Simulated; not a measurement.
Program: an electronic-structure code.

input.yaml

```yaml
crystal:
  periodic: [false, false, false]
  atoms:
    - { symbol: B, position_ang: [0.0, 0.0, 0.0] }
    - { symbol: H, position_ang: [0.0, 0.0, 1.54] }
    - { symbol: "N", position_ang: [1.3423, 0.0, -0.775] }
    - { symbol: H, position_ang: [1.8089, -0.9179, -1.0268] }
    - { symbol: H, position_ang: [1.7937, 0.9179, -1.0532] }
    - { symbol: H, position_ang: [-1.0305, 0.0, -0.595] }
    - { symbol: "N", position_ang: [0.0829, 1.7537, 0.5833] }
    - { symbol: H, position_ang: [0.4765, 1.9752, 1.5423] }
    - { symbol: H, position_ang: [-0.2631, 2.537, -0.0414] }
    - { symbol: H, position_ang: [0.0424, 0.8968, 1.5631] }
basis:
  gaussian: { orbitals: "6-31G*" }
hamiltonian:
  xc: pbe0
  dispersion: d4
neb:
  order_check: false
  images: 5
  f_tol: 0.05
  max_iterations: 8
  final_atoms:
    - { symbol: B, position_ang: [0.0, 0.0, 0.0] }
    - { symbol: H, position_ang: [0.0, 0.0, 1.54] }
    - { symbol: "N", position_ang: [1.3423, 0.0, -0.775] }
    - { symbol: H, position_ang: [1.8089, -0.9179, -1.0268] }
    - { symbol: H, position_ang: [1.7937, 0.9179, -1.0532] }
    - { symbol: H, position_ang: [-1.0305, 0.0, -0.595] }
    - { symbol: "N", position_ang: [0.0829, 1.7537, 0.5833] }
    - { symbol: H, position_ang: [0.4765, 1.9752, 1.5423] }
    - { symbol: H, position_ang: [-0.2631, 2.537, -0.0414] }
    - { symbol: H, position_ang: [0.0424, 0.8968, 1.5631] }
  initial_path: idpp
```

Run as:

```bash
$ dft run input.yaml --threads 1 --pin off --max-ram 2048MiB --backend cpu --events-out ev --progress --plain --runs-dir out
```

**Question.** What happens when this is run?

**Answer.** The input was rejected before any iteration.

```
Error: invalid value for `neb.final_atoms`: is identical to crystal.atoms — the two endpoints must differ for a path to exist
```

Cost: the PBE0-D4/6-31G* path search behind this (10 atoms in its input) lasted 0.03 s of wall time on one thread of Arm Neoverse V1. The host was shared with other jobs. The program was a development build.
